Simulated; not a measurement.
**CCSDT/STO-3G run of S2F2 (SMILES FS(F)=S)**

Aim: the vertical ionisation energy of S2F2 at CCSDT/STO-3G, from 2 runs. 

Program for the calculation: unnamed code.

55 further runs of the same task are left out: 15 that didn't finish, 40 set aside as unsound or not needed.

## (1) Starting point

S2F2 has 4 atoms, charge 0, and is taken as a singlet. SMILES: `FS(F)=S`. The shape is that of a PBE0-D4/def2-TZVP optimisation.

Bond lengths: F1–S2 1.606 Å, S2–F3 1.606 Å, S2–S4 1.859 Å. Angles: F1–S2–F3 92.0°, F1–S2–S4 107.9°, F3–S2–S4 107.9°.

## (2) A single-point energy at CCSDT/STO-3G

The input, input.yaml:

```yaml
crystal:
  periodic: [false, false, false]
  atoms:
    - {symbol: F, position_ang: [0.734930, 0.336790, 1.199050]}
    - {symbol: S, position_ang: [-0.480890, -0.090070, 0.240730]}
    - {symbol: F, position_ang: [0.313460, -1.382440, -0.286190]}
    - {symbol: S, position_ang: [-0.567510, 1.135710, -1.153590]}
basis:
  gaussian:
    orbitals: STO-3G
accuracy: high
correlation:
  method: ccsdt
  frozen_orbitals: {F: 1, S: 5}
scf:
  omitted_lower_state_checks: [cluster_reference, increment]
```

Launch:

```console
$ dft run input.yaml --threads 1 --pin off --max-ram 3480MiB --events-out events.jsonl --progress --plain --runs-dir runs
```

Standard output:

```text
Warning: RAYON_NUM_THREADS=1 ignored (pool sized by the plan → 1); use --threads N
Functional definition: HF
  name "HF"
  exchange = exact_x
  correlation = 0
these checks for a lower state are left out or cut short: cluster_reference, increment
536 factors; integrals over basis functions are off by at most 2.7e-8 eV
mean field evaluation 1: about -26722.1385 eV, gradient 3.6e1 eV
mean field evaluation 2: about -26722.2759 eV, gradient 3.6e1 eV
mean field evaluation 4: about -26727.9075 eV, gradient 3.0e0 eV
mean field evaluation 8: about -26727.9727 eV, gradient 5.8e-2 eV
mean field -26727.97276238 eV, -982.2348821469 hartree, gradient 8.5e-9 eV, S^2 0.000000; 0 other end points of the search recorded, 0 dependent functions left out
12 core orbitals not correlated: weight in the atoms' cores, before any rotation towards them, 1.000 or more for the frozen orbitals, at most 0.000 for the correlated occupied ones
reference -26727.97276238 eV, -982.2348821469 hartree; 13, 13 occupied and 3, 3 virtual orbitals, 536 factors
second order -2.41356232 eV of doubles, -0.00000000 eV of singles
cycle   1  -2.80980424 eV  change   -4.0e-1 eV  update   1.0e-1
cycle   2  -3.11241102 eV  change   -3.0e-1 eV  update   5.5e-2
cycle   3  -3.33230671 eV  change   -2.2e-1 eV  update   3.7e-2
cycle   4  -3.36150421 eV  change   -2.9e-2 eV  update   1.2e-2
cycle   5  -3.36815101 eV  change   -6.6e-3 eV  update   7.6e-3
cycle   6  -3.36914829 eV  change   -1.0e-3 eV  update   1.8e-3
cycle   7  -3.36872214 eV  change    4.3e-4 eV  update   7.3e-4
cycle   8  -3.36815449 eV  change    5.7e-4 eV  update   2.7e-4
cycle   9  -3.36826903 eV  change   -1.1e-4 eV  update   1.4e-4
cycle  10  -3.36843915 eV  change   -1.7e-4 eV  update   5.8e-5
cycle  11  -3.36843687 eV  change    2.3e-6 eV  update   2.5e-5
cycle  12  -3.36843729 eV  change   -4.2e-7 eV  update   1.4e-5
cycle  13  -3.36842522 eV  change    1.2e-5 eV  update   5.9e-6
cycle  14  -3.36841999 eV  change    5.2e-6 eV  update   2.8e-6
cycle  15  -3.36841991 eV  change    7.8e-8 eV  update   1.4e-6
cycle  16  -3.36842131 eV  change   -1.4e-6 eV  update   6.9e-7
cycle  17  -3.36842155 eV  change   -2.4e-7 eV  update   2.9e-7
cycle  18  -3.36842155 eV  change   -1.3e-9 eV  update   1.3e-7
cycle  19  -3.36842155 eV  change   -1.2e-9 eV  update   7.1e-8
cycle  20  -3.36842146 eV  change    9.5e-8 eV  update   4.4e-8
cycle  21  -3.36842021 eV  change    1.2e-6 eV  update   1.7e-7
cycle  22  -3.36841985 eV  change    3.6e-7 eV  update   6.8e-8
cycle  23  -3.36841977 eV  change    8.0e-8 eV  update   2.7e-8
cycle  24  -3.36841977 eV  change    3.0e-9 eV  update   1.4e-8
cycle  25  -3.36841978 eV  change   -1.5e-8 eV  update   6.9e-9
cycle  26  -3.36841979 eV  change   -3.4e-9 eV  update   2.4e-9
cycle  27  -3.36841979 eV  change  -2.0e-11 eV  update   1.4e-9
Total energy: -26731.34118217 eV, -982.3586692908 hartree
Checks for a lower state left out: cluster_reference, increment
```

Run time: 0.6 s. Hardware: 1 thread of Arm Neoverse V1, shared host.

## (3) The doublet cation at the same level

The input, in.yaml:

```yaml
crystal:
  periodic: [false, false, false]
  atoms:
    - {symbol: F, position_ang: [0.734930, 0.336790, 1.199050]}
    - {symbol: S, position_ang: [-0.480890, -0.090070, 0.240730]}
    - {symbol: F, position_ang: [0.313460, -1.382440, -0.286190]}
    - {symbol: S, position_ang: [-0.567510, 1.135710, -1.153590]}
basis:
  gaussian: {orbitals: STO-3G}
total_charge: 1
magnetization: {spin_polarized: true, initial_magnetization: 1}
correlation: {method: ccsdt, frozen_orbitals: {F: 1, S: 5}}
accuracy: high
scf: {omitted_lower_state_checks: [cluster_reference, increment]}
```

Launch:

```console
$ dft run in.yaml --threads 1 --pin off --max-ram 3480MiB --events-out events.jsonl --progress --plain --runs-dir runs
```

Standard output:

```text
Warning: RAYON_NUM_THREADS=1 ignored (pool sized by the plan → 1); use --threads N
[... 4 set-up lines as earlier in the session ...]
these checks for a lower state are left out or cut short: cluster_reference, increment
535 factors; integrals over basis functions are off by at most 2.7e-8 eV
mean field evaluation 1: about -26716.2430 eV, gradient 2.5e1 eV
mean field evaluation 2: about -26716.3817 eV, gradient 2.5e1 eV
mean field evaluation 4: about -26723.1653 eV, gradient 2.2e0 eV
mean field evaluation 8: about -26723.2863 eV, gradient 2.9e-3 eV
mean field evaluation 16: about -26723.2839 eV, gradient 2.2e-1 eV
mean field evaluation 32: about -26722.7332 eV, gradient 5.2e0 eV
mean field -26723.28632634 eV, -982.0626587990 hartree, gradient 2.8e-8 eV, S^2 0.759347; 5 other end points of the search recorded, 0 dependent functions left out
12 core orbitals not correlated: weight in the atoms' cores, before any rotation towards them, 1.000 or more for the frozen orbitals, at most 0.000 for the correlated occupied ones
reference -26723.28632634 eV, -982.0626587990 hartree; 13, 12 occupied and 3, 4 virtual orbitals, 535 factors
second order -2.32582824 eV of doubles, -0.00000000 eV of singles
cycle   1  -2.82651745 eV  change   -5.0e-1 eV  update   8.8e-2
cycle   2  -3.15867075 eV  change   -3.3e-1 eV  update   4.4e-2
cycle   3  -3.31794624 eV  change   -1.6e-1 eV  update   3.0e-2
cycle   4  -3.34859824 eV  change   -3.1e-2 eV  update   1.3e-2
cycle   5  -3.36162687 eV  change   -1.3e-2 eV  update   8.6e-3
cycle   6  -3.36545014 eV  change   -3.8e-3 eV  update   4.2e-3
cycle   7  -3.36617086 eV  change   -7.2e-4 eV  update   2.7e-3
cycle   8  -3.36626073 eV  change   -9.0e-5 eV  update   1.8e-3
cycle   9  -3.36766495 eV  change   -1.4e-3 eV  update   1.1e-3
cycle  10  -3.36829713 eV  change   -6.3e-4 eV  update   6.3e-4
cycle  11  -3.36810228 eV  change    1.9e-4 eV  update   3.5e-4
cycle  12  -3.36802480 eV  change    7.7e-5 eV  update   2.0e-4
cycle  13  -3.36788828 eV  change    1.4e-4 eV  update   9.6e-5
cycle  14  -3.36786310 eV  change    2.5e-5 eV  update   5.8e-5
cycle  15  -3.36792713 eV  change   -6.4e-5 eV  update   3.5e-5
cycle  16  -3.36796725 eV  change   -4.0e-5 eV  update   1.9e-5
cycle  17  -3.36798318 eV  change   -1.6e-5 eV  update   1.0e-5
cycle  18  -3.36798277 eV  change    4.0e-7 eV  update   7.1e-6
cycle  19  -3.36797933 eV  change    3.4e-6 eV  update   4.7e-6
cycle  20  -3.36797737 eV  change    2.0e-6 eV  update   2.7e-6
cycle  21  -3.36797794 eV  change   -5.7e-7 eV  update   1.5e-6
cycle  22  -3.36797900 eV  change   -1.1e-6 eV  update   8.6e-7
cycle  23  -3.36797929 eV  change   -2.9e-7 eV  update   5.5e-7
cycle  24  -3.36797929 eV  change   -2.8e-9 eV  update   3.8e-7
cycle  25  -3.36797910 eV  change    2.0e-7 eV  update   2.4e-7
cycle  26  -3.36797893 eV  change    1.7e-7 eV  update   1.5e-7
cycle  27  -3.36797900 eV  change   -7.0e-8 eV  update   1.0e-7
cycle  28  -3.36797906 eV  change   -6.3e-8 eV  update   7.1e-8
cycle  29  -3.36797910 eV  change   -3.9e-8 eV  update   4.9e-8
cycle  30  -3.36797913 eV  change   -2.9e-8 eV  update   3.8e-8
cycle  31  -3.36797878 eV  change    3.5e-7 eV  update   1.0e-7
cycle  32  -3.36797872 eV  change    6.0e-8 eV  update   4.8e-8
cycle  33  -3.36797869 eV  change    3.5e-8 eV  update   3.0e-8
cycle  34  -3.36797870 eV  change   -9.0e-9 eV  update   2.0e-8
cycle  35  -3.36797871 eV  change   -7.4e-9 eV  update   1.5e-8
cycle  36  -3.36797871 eV  change   -1.6e-9 eV  update   1.3e-8
cycle  37  -3.36797870 eV  change    2.9e-9 eV  update   1.1e-8
cycle  38  -3.36797870 eV  change    3.8e-9 eV  update   8.8e-9
cycle  39  -3.36797870 eV  change  -3.7e-10 eV  update   6.2e-9
cycle  40  -3.36797870 eV  change   -2.5e-9 eV  update   4.1e-9
cycle  41  -3.36797870 eV  change   -1.1e-9 eV  update   2.9e-9
Total energy: -26726.65430505 eV, -982.1864297335 hartree
Checks for a lower state left out: cluster_reference, increment
```

It took 3.3 s on 1 thread of Arm Neoverse V1, shared host; peak memory 0.12 GiB.

## (4) Summary of results

Level: CCSDT/STO-3G, 12 core orbitals frozen.

```
                                                    quantity          value
                                  singlet S2F2: total energy  -982.35867 Eh
  singlet S2F2: correlation energy (12 core orbitals frozen)     -123.8 mEh
                                 singlet S2F2: T1 diagnostic          0.020
                                doublet cation: total energy  -982.18643 Eh
doublet cation: correlation energy (12 core orbitals frozen)     -123.8 mEh
           doublet cation: ⟨S²⟩ of the reference determinant          0.759
                               doublet cation: T1 diagnostic          0.020
          vertical ionisation energy (to the doublet cation)       4.687 eV
```

What this shows: Removing an electron at fixed nuclei costs 4.69 eV (108 kcal/mol). In a minimal basis such a difference can be off by several eV, whatever the method. 
